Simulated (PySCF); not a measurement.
# C2Si: MP2/STO-6G

What is the vertical singlet–triplet gap of C2Si at MP2/STO-6G? 

Program for the calculation: PySCF 2.14.0.

29 further runs of the same task are left out: 10 that didn't finish, 19 set aside as unsound or not needed.

## (1) The system as given

The species is C2Si (3 atoms), meant as a singlet with charge 0. The shape is that of a GFN2-xTB optimisation.

Bond lengths: C1–C2 1.259 Å, C2–Si3 1.781 Å. Angles: C1–C2–Si3 180.0°.

## (2) A single-point energy at MP2/STO-6G

Input file input.py:

```python
# Silicon dicarbide
from pyscf import gto, scf, mp

mol = gto.M(
    atom='''
C     -1.111830     0.737510    -0.522770
C     -0.135170     0.089220    -0.063600
Si     1.247000    -0.826740     0.586370
''',
    verbose=3,
    max_memory=1860,
    basis='sto-6g',
    spin=0,
)

mf = scf.RHF(mol)
mf.conv_tol = 1e-10
mf.kernel()
if not mf.converged:
    mf = mf.newton().run(mf.mo_coeff, mf.mo_occ)

pt = mp.MP2(mf, frozen=7).run()
energy = pt.e_tot
print('E = %.10f Eh' % energy)
```

Run with:

```sh
$ OMP_NUM_THREADS=1 python input.py
```

Output:

```text
converged SCF energy = -363.195596574528
E(RMP2) = -363.373216997033  E_corr = -0.177620422505134
E(SCS-RMP2) = -363.370948019937  E_corr = -0.17535144540913
E = -363.3732169970 Eh
```

Wall time 0.7 s (1 thread of Arm Neoverse V2, shared host); peak memory 0.12 GiB.

## (3) The triplet, same level

Input file run.py:

```python
from pyscf import gto, mp

molecule = gto.M(
    atom='''
C     -2.101054     1.393692    -0.987892
C     -0.255434     0.168601    -0.120187
Si     2.356488    -1.562312     1.108079
''',
    max_memory=1860,
    unit='bohr',
    basis='sto-6g',
    verbose=3,
    spin=2,
)

myscf = molecule.UHF()
myscf.conv_tol = 1e-10
myscf.kernel()
if not myscf.converged:
    myscf = myscf.newton().run(myscf.mo_coeff, myscf.mo_occ)

pt = mp.MP2(myscf, frozen=7).run()
e_final = pt.e_tot
print(f'total energy: {e_final:.8f} hartree')
```

Run with:

```sh
$ OMP_NUM_THREADS=1 python run.py
```

Output:

```text
WARN: HOMO 0.0502210763439266 >= LUMO -0.173538465774724

converged SCF energy = -363.208935632574  <S^2> = 2.7204383  2S+1 = 3.4469919
E(UMP2) = -363.299953380884  E_corr = -0.0910177483101416
E(SCS-UMP2) = -363.299547711465  E_corr = -0.0906120788918417
total energy: -363.29995338 hartree
```

Run time: 0.72 s. Hardware: 1 thread of Arm Neoverse V2, shared host; peak memory 0.12 GiB.

## (4) Summary of results

Level: MP2/STO-6G, 7 core orbitals frozen.

| quantity | value |
| --- | --- |
| singlet: total energy | -363.37322 Eh |
| singlet: dipole moment (Hartree–Fock density) | 5.56 D |
| singlet: HOMO energy (Hartree–Fock orbitals) | -6.72 eV |
| singlet: LUMO energy (Hartree–Fock orbitals) | 4.36 eV |
| singlet: HOMO–LUMO gap (Hartree–Fock orbitals) | 11.08 eV |
| singlet: correlation energy (7 core orbitals frozen) | -177.6 mEh |
| triplet: total energy | -363.29995 Eh |
| triplet: dipole moment (Hartree–Fock density) | 0.57 D |
| triplet: HOMO energy (Hartree–Fock orbitals) (highest over α and β) | -4.69 eV |
| triplet: LUMO energy (Hartree–Fock orbitals) (lowest over α and β) | 5.36 eV |
| triplet: correlation energy (7 core orbitals frozen) | -91.0 mEh |
| triplet: ⟨S²⟩ of the reference determinant | 2.720 |
| vertical energy of the triplet above the singlet | 1.994 eV |

At this shape the triplet lies 1.99 eV (46 kcal/mol) above the singlet. In a minimal basis such a difference can be off by several eV, whatever the method. ⟨S²⟩ (triplet) is 2.72 where a pure triplet has 2.00: the reference is spin-contaminated.
